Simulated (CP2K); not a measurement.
# A workflow on H2S3 (SMILES SSS), part 2 of 2

CP2K 2026.2.

## (3) A short trajectory at GFN1-xTB (LANGEVIN dynamics) (run 2)

The input, qs.inp:

```
&GLOBAL
  PROJECT_NAME qs
  RUN_TYPE MD
  PRINT_LEVEL LOW
  SEED 4465
&END GLOBAL

&FORCE_EVAL
  METHOD QUICKSTEP
  &DFT
    &QS
      METHOD XTB
      EPS_DEFAULT 1.0E-10
      &XTB
        GFN_TYPE TBLITE
        &TBLITE
          METHOD GFN1
        &END TBLITE
        CHECK_ATOMIC_CHARGES F
      &END XTB
    &END QS
    &POISSON
      PERIODIC NONE
      POISSON_SOLVER ANALYTIC
    &END POISSON
    &SCF
      SCF_GUESS ATOMIC
      EPS_SCF 1.0E-07
      MAX_SCF 150
      ADDED_MOS 2
      &DIAGONALIZATION
        ALGORITHM STANDARD
      &END DIAGONALIZATION
      &MIXING
        METHOD DIRECT_P_MIXING
        ALPHA 0.4
      &END MIXING
      &SMEAR ON
        METHOD FERMI_DIRAC
        ELECTRONIC_TEMPERATURE [K] 300
      &END SMEAR
    &END SCF
    &PRINT
      &MOMENTS
        PERIODIC F
        REFERENCE COM
        MAX_MOMENT 1
      &END MOMENTS
      &MULLIKEN OFF
      &END MULLIKEN
      &HIRSHFELD OFF
      &END HIRSHFELD
    &END PRINT
  &END DFT
  &SUBSYS
    &CELL
      ABC 19.5 17.5 18.1
      PERIODIC NONE
    &END CELL
    &COORD
      S      7.992248     7.995651     9.324438
      S      9.202241     9.509071     9.997674
      S     11.122447     8.792285    10.079780
      H      8.070471     8.247807     8.017647
      H     11.508569     9.122487     8.847161
    &END COORD
    &TOPOLOGY
      &CENTER_COORDINATES
      &END CENTER_COORDINATES
    &END TOPOLOGY
  &END SUBSYS
&END FORCE_EVAL

&MOTION
  &MD
    ENSEMBLE LANGEVIN
    STEPS 30
    TIMESTEP 1
    TEMPERATURE 300
    &LANGEVIN
      GAMMA 0.01
    &END LANGEVIN
  &END MD
  &PRINT
    &TRAJECTORY
      &EACH
        MD 1
      &END EACH
    &END TRAJECTORY
    &FORCES ON
      &EACH
        MD 1
      &END EACH
    &END FORCES
    &RESTART OFF
    &END RESTART
    &RESTART_HISTORY OFF
    &END RESTART_HISTORY
  &END PRINT
&END MOTION
```

Launch:

```console
$ OMP_NUM_THREADS=1 cp2k.psmp -i qs.inp -o qs.out
```

The log of the run:

```text
CP2K| version string:                                       CP2K version 2026.2
 CP2K| Input file name                                                    qs.inp

 GLOBAL| Basis set file name                                           BASIS_SET
 GLOBAL| Potential file name                                           POTENTIAL
 GLOBAL| Coordinate file name                                      __STD_INPUT__
 GLOBAL| Method name                                                        CP2K
 GLOBAL| Project name                                                         qs
 GLOBAL| Run type                                                             MD
 GLOBAL| FFT library                                                       FFTW3
 GLOBAL| Diagonalization library                                       ScaLAPACK
 GLOBAL| Global print level                                                  LOW
 GLOBAL| Total number of message passing processes                             1
 GLOBAL| Number of threads for this process                                    1
 GLOBAL| CPU model name                                                  UNKNOWN

 GENERATE|  Preliminary Number of Bonds generated:                             0
 GENERATE|  Achieved consistency in connectivity generation.

                  #####   #####        #     #   #     #       #
                 #     # #     #      #    ##### #     #   # #####  ####
                 #     # #           #       #   ###   #       #   #    #
                 #     #  #####     #        #   #  #  #   #   #   ######
                 #   # #       #   #         #   #   # #   #   #   #
                 #    #  #     #  #          #   #  #  # # #   #    #   #
                  #### #  #####  #           #   ###   ##  #   #     ###

                                   GFN1-xTB
                                 Version 0.0

 TOTAL NUMBERS AND MAXIMUM NUMBERS

  Total number of            - Atomic kinds:                                   2
                             - Atoms:                                          5
                             - Shell sets:                                    13
                             - Shells:                                        13
                             - Primitive Cartesian functions:                 70
                             - Cartesian basis functions:                     34
                             - Spherical basis functions:                     31

  Maximum angular momentum of the orbital basis functions:                     2

 SCF PARAMETERS         Density guess:                                    ATOMIC
                        --------------------------------------------------------
                        max_scf:                                             150
                        max_scf_history:                                       0
                        max_diis:                                              4
                        --------------------------------------------------------
                        eps_scf:                                        1.00E-07
                        eps_scf_history:                                0.00E+00
                        eps_diis:                                       1.00E-01
                        eps_eigval:                                     1.00E-05
                        --------------------------------------------------------
                        level_shift [a.u.]:                             0.000000
                        added MOs                                        21    0
                        --------------------------------------------------------
                        Mixing method:                           DIRECT_P_MIXING
                        --------------------------------------------------------
                        Smear method:                                FERMI_DIRAC
                        Electronic temperature [K]:                        300.0
                        Electronic temperature [a.u.]:                  9.50E-04
                        Accuracy threshold:                             1.00E-10
                        --------------------------------------------------------
                        No outer SCF

 LD| Parameters for Langevin dynamics
 LD| Gamma [1/fs]                                                      1.000E-02
 LD| Noisy Gamma [1/fs]                                                0.000E+00
 LD| Shadow Gamma [1/fs]                                               0.000E+00
 LD| Variance [a.u.]                                                   1.900E-05

 MD_PAR| Molecular dynamics protocol (MD input parameters)
 MD_PAR| Ensemble type                                                  LANGEVIN
 MD_PAR| Number of time steps                                                 30
 MD_PAR| Time step [fs]                                                 1.000000
 MD_PAR| Temperature [K]                                              300.000000
 MD_PAR| Temperature tolerance [K]                                      0.000000
 MD_PAR| Print MD information every                                    1 step(s)
 MD_PAR| File type   Print frequency [steps]                          File names
 MD_PAR| Coordinates          1                                     qs-pos-1.xyz
 MD_PAR| Velocities           1                                     qs-vel-1.xyz
 MD_PAR| Energies             1                                        qs-1.ener
 MD_PAR| Dump                20                                     qs-1.restart

[... 60 lines left out ...]
  Total energy (extrapolated to T->0):                        -12.16551701558825
[... 51 lines left out ...]
  Self-consistent dispersion energy:                            0.00000000000000
[... 45 lines left out ...]
  Step     Update method      Time    Convergence         Total energy    Change
[... 25 lines left out ...]
 TB_DIPOLE| Dipole type                                             non-periodic
[... 53 lines left out ...]
  Non-self consistent dispersion energy:                       -0.00196450960104
[... 55 lines left out ...]
  *** SCF run converged in     8 steps ***
[... 14 lines left out ...]
 TB_DIPOLE| Ref. Point [Bohr]      17.84927277      16.55523636      18.46693304
[... 54 lines left out ...]
  Electronic entropic energy:                                  -0.00000000000000
[... 56 lines left out ...]
  Core Hamiltonian energy:                                    -12.19930050067159
[... 13 lines left out ...]
 TB_DIPOLE| Moment [a.u.]           0.09628420       0.12116659      -0.61008470
[... 55 lines left out ...]
  Fermi energy:                                                -0.29099381234923
[... 56 lines left out ...]
  Repulsive potential energy:                                   0.02814854142935
[... 13 lines left out ...]
 TB_DIPOLE| Moment [Debye]          0.19225244       0.30953170      -1.53311259
[... 55 lines left out ...]
  Total energy:                                               -12.16381412649203
[... 54 lines left out ...]
  Electrostatic energy:                                         0.00522973960547
[... 13 lines left out ...]
 TB_DIPOLE| Derivative [a.u.]       0.00001351       0.00011097       0.00002970
[... 55 lines left out ...]
  Total energy (extrapolated to T->0):                        -12.16379009439977
[... 55 lines left out ...]
  Self-consistent dispersion energy:                            0.00000000000000
[... 45 lines left out ...]
  Step     Update method      Time    Convergence         Total energy    Change
[... 25 lines left out ...]
 TB_DIPOLE| Dipole type                                             non-periodic
[... 54 lines left out ...]
  Non-self consistent dispersion energy:                       -0.00195695598690
[... 56 lines left out ...]
  *** SCF run converged in     9 steps ***
[... 14 lines left out ...]
 TB_DIPOLE| Ref. Point [Bohr]      17.84063591      16.54701835      18.46019520
[... 54 lines left out ...]
  Electronic entropic energy:                                  -0.00000000000000
[... 55 lines left out ...]
  Core Hamiltonian energy:                                    -12.20040546905836
[... 13 lines left out ...]
 TB_DIPOLE| Moment [a.u.]           0.05294528       0.14141313      -0.61387224
[... 55 lines left out ...]
  Fermi energy:                                                -0.29119182396309
[... 56 lines left out ...]
  Repulsive potential energy:                                   0.03121279251161
[... 13 lines left out ...]
 TB_DIPOLE| Moment [Debye]          0.07839080       0.35484004      -1.52908206
[... 56 lines left out ...]
  Total energy:                                               -12.16290218754780
[... 54 lines left out ...]
  Electrostatic energy:                                         0.00532890209160
[... 13 lines left out ...]
 TB_DIPOLE| Derivative [a.u.]      -0.00003460       0.00006424       0.00000248
[... 55 lines left out ...]
  Total energy (extrapolated to T->0):                        -12.16214181072685
[... 54 lines left out ...]
  Self-consistent dispersion energy:                            0.00000000000000
[... 45 lines left out ...]
  Step     Update method      Time    Convergence         Total energy    Change
[... 24 lines left out ...]
 TB_DIPOLE| Dipole type                                             non-periodic
[... 53 lines left out ...]
  Non-self consistent dispersion energy:                       -0.00194027715263
[... 56 lines left out ...]
  *** SCF run converged in     9 steps ***
[... 14 lines left out ...]
 TB_DIPOLE| Ref. Point [Bohr]      17.83584569      16.52987123      18.46154247
[... 55 lines left out ...]
  Electronic entropic energy:                                  -0.00000000000000
[... 55 lines left out ...]
  Core Hamiltonian energy:                                    -12.20232880597532
[... 13 lines left out ...]
 TB_DIPOLE| Moment [a.u.]           0.03060485       0.16277218      -0.58762622
[... 54 lines left out ...]
  Fermi energy:                                                -0.28714705188065
[... 1 line left out ...]
  Total energy:                                               -12.16235845427971
  Total energy (extrapolated to T->0):                        -12.16235845427971

 TB_DIPOLE| Dipole type                                             non-periodic
 TB_DIPOLE| Ref. Point [Bohr]      17.84087627      16.52294382      18.46295160
 TB_DIPOLE| Moment [a.u.]           0.02990188       0.16318453      -0.58886864
 TB_DIPOLE| Moment [Debye]          0.07600300       0.41477366      -1.49675464
 TB_DIPOLE| Derivative [a.u.]      -0.00021744      -0.00008254       0.00004114

 ENERGY| Total FORCE_EVAL ( QS ) energy [hartree]            -12.162358454279707

 MD| ***************************************************************************
 MD| Step number                                                              29
 MD| Time [fs]                                                         29.000000
 MD| Conserved quantity [hartree]                            -0.121561808570E+02
 MD| ---------------------------------------------------------------------------
 MD|                                          Instantaneous             Averages
 MD| CPU time per MD step [s]                      0.032119             0.032941
 MD| Energy drift per atom [K]           0.319624440494E+03   0.131925945554E+03
 MD| Potential energy [hartree]         -0.121623584543E+02  -0.121634945628E+02
 MD| Kinetic energy [hartree]            0.617759731612E-02   0.434068756077E-02
 MD| Temperature [K]                             433.495248           304.595352
 MD| ***************************************************************************
 MD| Estimated peak process memory after this step [MiB]                     146

 --------------------------
 MD STEP:           30 / 30
 --------------------------

 Extrapolation method: ASPC

 Number of electrons:                                                         20
 Number of occupied orbitals:                                                 10
 Number of molecular orbitals:                                                31

 Number of orbital functions:                                                 31
 Number of independent orbital functions:                                     31

 SCF WAVEFUNCTION OPTIMIZATION

  Step     Update method      Time    Convergence         Total energy    Change
  ------------------------------------------------------------------------------
     1 TBLite/Diag 0.40E+00    0.0     0.01815699       -12.1628476334 -1.22E+01
     2 TBLite/Diag 0.40E+00    0.0     0.00432811       -12.1628584188 -1.08E-05
     3 TBLite/Diag 0.40E+00    0.0     0.00181224       -12.1628597612 -1.34E-06
     4 TBLite/Diag 0.40E+00    0.0     0.00043155       -12.1628599477 -1.86E-07
     5 TBLite/Diag 0.40E+00    0.0     0.00015451       -12.1628599754 -2.77E-08
     6 TBLite/Diag 0.40E+00    0.0     0.00004526       -12.1628599772 -1.83E-09
     7 TBLite/Diag 0.40E+00    0.0     0.00000857       -12.1628599773 -4.13E-11
     8 TBLite/Diag 0.40E+00    0.0     0.00000009       -12.1628599773  1.42E-14

  *** SCF run converged in     8 steps ***

  Core Hamiltonian energy:                                    -12.20303261943936
  Repulsive potential energy:                                   0.03648929108987
  Electrostatic energy:                                         0.00562310358267
  Self-consistent dispersion energy:                            0.00000000000000
  Non-self consistent dispersion energy:                       -0.00193975250957
  Correction for halogen bonding:                               0.00000000000000
  Electronic entropic energy:                                  -0.00000000000000
  Fermi energy:                                                -0.28692963582620

  Total energy:                                               -12.16285997727639
  Total energy (extrapolated to T->0):                        -12.16285997727639

 TB_DIPOLE| Dipole type                                             non-periodic
 TB_DIPOLE| Ref. Point [Bohr]      17.84229820      16.52082397      18.46254512
 TB_DIPOLE| Moment [a.u.]           0.02590456       0.16291529      -0.58597188
 TB_DIPOLE| Moment [Debye]          0.06584281       0.41408932      -1.48939181
 TB_DIPOLE| Derivative [a.u.]      -0.00018710      -0.00003844      -0.00002710

 ENERGY| Total FORCE_EVAL ( QS ) energy [hartree]            -12.162859977276392

 MD| ***************************************************************************
 MD| Step number                                                              30
 MD| Time [fs]                                                         30.000000
 MD| Conserved quantity [hartree]                            -0.121558972363E+02
 MD| ---------------------------------------------------------------------------
 MD|                                          Instantaneous             Averages
 MD| CPU time per MD step [s]                      0.031253             0.032885
 MD| Energy drift per atom [K]           0.337536482189E+03   0.138779630108E+03
 MD| Potential energy [hartree]         -0.121628599773E+02  -0.121634734100E+02
 MD| Kinetic energy [hartree]            0.696274095515E-02   0.442808934058E-02
 MD| Temperature [K]                             488.590461           310.728523
 MD| ***************************************************************************
 MD| Estimated peak process memory after this step [MiB]                     146

 MEMORY| Estimated peak process memory [MiB]                                 146

 -------------------------------------------------------------------------------
 -                                                                             -
 -                                T I M I N G                                  -
 -                                                                             -
 -------------------------------------------------------------------------------
 SUBROUTINE                       CALLS  ASD         SELF TIME        TOTAL TIME
                                MAXIMUM       AVERAGE  MAXIMUM  AVERAGE  MAXIMUM
 CP2K                                 1  1.0    0.003    0.003    1.004    1.004
 qs_mol_dyn_low                       1  2.0    0.006    0.006    0.994    0.994
 qs_forces                           31  4.0    0.003    0.003    0.874    0.874
 velocity_verlet                     30  3.0    0.006    0.006    0.856    0.856
 qs_energies                         31  5.0    0.002    0.002    0.752    0.752
 scf_env_do_scf                      31  6.0    0.001    0.001    0.532    0.532
 scf_env_do_scf_inner_loop          262  7.0    0.033    0.033    0.529    0.529
 qs_scf_new_mos                     262  8.0    0.004    0.004    0.427    0.427
 cp_dbcsr_plus_fm_fm_t              324  9.8    0.004    0.004    0.280    0.280
 dbcsr_multiply_generic             464 11.0    0.017    0.017    0.260    0.260
 calculate_dm_sparse                293  9.0    0.002    0.002    0.255    0.255
 init_scf_run                        31  6.0    0.001    0.001    0.152    0.152
 scf_env_initial_rho_setup           31  7.0    0.001    0.001    0.145    0.145
 wfi_extrapolate                     31  8.0    0.002    0.002    0.143    0.143
 make_m2s                           928 12.0    0.009    0.009    0.126    0.126
 -------------------------------------------------------------------------------

 -------------------------------------------------------------------------------
```

Run time: 1.4 s. Hardware: 1 thread of Arm Neoverse N1, shared host; peak memory 0.14 GiB.

The path in brief:

| step | potential energy change (eV) | largest force (eV/Å) | temperature (K) |
| --- | --- | --- | --- |
| 0 | 0.0000 | 0.0100 | 300 |
| 2 | 0.0244 | 1.0580 | 218 |
| 4 | 0.0414 | 1.3328 | 167 |
| 6 | 0.0210 | 0.5851 | 251 |
| 8 | 0.0324 | 1.0249 | 214 |
| 10 | 0.0524 | 1.3105 | 218 |
| 12 | 0.0358 | 0.8629 | 299 |
| 14 | 0.0508 | 1.1586 | 348 |
| 16 | 0.0787 | 1.6741 | 271 |
| 18 | 0.0550 | 0.8347 | 356 |
| 20 | 0.0712 | 0.8756 | 340 |
| 22 | 0.0918 | 0.9862 | 311 |
| 24 | 0.0726 | 0.8041 | 367 |
| 26 | 0.0635 | 0.7137 | 458 |
| 28 | 0.0868 | 1.4083 | 412 |
| 30 | 0.0723 | 1.0417 | 489 |

## (4) Results

This closing draws on all 2 parts.

| quantity | value |
| --- | --- |
| run 1, GFN1-xTB: total energy at the end | -12.16552 Eh |
| run 1, GFN1-xTB: dipole moment (from atomic charges alone) | 1.59 D |
| run 2, GFN1-xTB: potential energy of the last frame | -12.16286 Eh |

The dipole (run 1, GFN1-xTB) comes from point charges on the atoms alone, without atomic dipoles, so it is partial. The optimisation (run 1, GFN1-xTB) took 3 steps and changed the energy by -0.002 eV. The run spans only 30 fs, so it is not equilibrated: the temperature averages 371 K over its second half, against 300 K at the start.
